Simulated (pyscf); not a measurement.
# Hydrogen shift: :C=CH₂ (SMILES [C]=C) [singlet] → HC≡CH (SMILES C#C)

Gas phase, singlet surface, charge 0. Bonds broken: C2–H3. Bonds formed: C1–H3. Single points on ωB97X-D3(BJ)/def2-SVP structures (PySCF, gas phase). Correlated levels are frozen-core, on RHF or UHF. ΔMP2 is the change of the MP2 total energy from the triple- to the quadruple-zeta basis.

Transition state (Å):

```xyz
4

C      0.7287     0.0096     0.5931
C      0.2701     0.2755    -0.5438
H      0.3159     1.1347     0.5855
H     -0.1214     0.4874    -1.5320
```

One imaginary mode, 906i cm⁻¹; descent along it reached the two sides named. The reactant-side distances below are from an unrelaxed point on that descent, short of the vinylidene minimum to which the energies refer.

```tsv
bond	change	reactant side (Å)	saddle	product side
C2–H3	breaks	1.132	1.420	2.284
C1–H3	forms	1.699	1.198	1.077
```

Electronic energies relative to the reactant's lowest minimum found (kcal/mol):

```
level                             barrier  reaction energy  reverse barrier
--------------------------------  -------  ---------------  ---------------
ωB97X-D3(BJ)/def2-TZVP                4.1            -41.6             45.8
PBE/def2-TZVP                        -0.3            -45.1             44.8
r²SCAN/def2-TZVP                      0.5            -44.7             45.1
B3LYP-D3(BJ)/def2-TZVP                4.1            -42.9             47.0
PBE0-D3(BJ)/def2-TZVP                 1.6            -44.0             45.7
M06-2X/def2-TZVP                      1.3            -45.2             46.5
ωB97M-D3(BJ)/def2-TZVP                3.4            -41.4             44.8
HF/def2-TZVP                         12.7            -34.6             47.2
MP2/def2-QZVPP                       -2.2            -52.7             50.4
CCSD/def2-TZVPP                       4.7            -42.9             47.5
CCSD(T)/def2-TZVPP                    2.8            -44.3             47.1
CCSD(T)/def2-TZVPP + ΔMP2(QZVPP)      2.5            -44.8             47.3
```

With CCSD(T)/def2-TZVPP + ΔMP2(QZVPP) energies and thermal terms (ideal gas, 1 atm, RRHO with modes under 100 cm⁻¹ raised to 100, one conformer, R ln 2 for rigid chiral ones), in kcal/mol:

```
T (K)   ΔH‡  ΔG‡     ΔH     ΔG
-----  ----  ---  -----  -----
298     0.9  1.0  -42.8  -41.1
600     0.5  1.2  -42.8  -39.4
900     0.0  1.6  -42.7  -37.7
1200   -0.5  2.2  -42.6  -36.1
```

At PBE, MP2 this geometry lies under the reactant; that is no barrier but a single point on another level's saddle; such a level's own saddle, if it has one, was not sought. One saddle was located; it need not be the lowest between these sides. The CCSD(T) − MP2 part came from the unnamed code, without density fitting, on the same reference.
